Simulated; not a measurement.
The input, for the program:

```yaml
crystal:
  periodic: [false, false, false]
  atoms:
    - {symbol: Ge, position_ang: [0.000000, 0.141008, 0.241002]}
    - {symbol: N, position_ang: [0.000000, -0.675005, -1.264907]}
    - {symbol: H, position_ang: [0.000000, 0.894213, 1.631003]}
    - {symbol: H, position_ang: [0.000000, -1.676210, -1.421865]}
basis:
  gaussian: {orbitals: def2-SVP}
magnetization: {spin_polarized: false, initial_magnetization: 1}
correlation: {method: sc_nevpt2, electrons: valence}
accuracy: high
```

```sh
$ dft run in.yaml --threads 1 --pin off --events-out ev --progress --plain --max-ram 2393MiB
```

Problem. How does this run end?

Solution. Refused. The input was made wrong on purpose (method needs an active space), so the run isn't a sound calculation of what was asked.
```
Error: this correlation method needs an active space: name one as the reference
```

The CCSD(T)/def2-SVP run behind this (4 atoms in its input) lasted 0.03 s of wall time on one thread of Arm Neoverse V2. The host was shared, and the program was a development build.
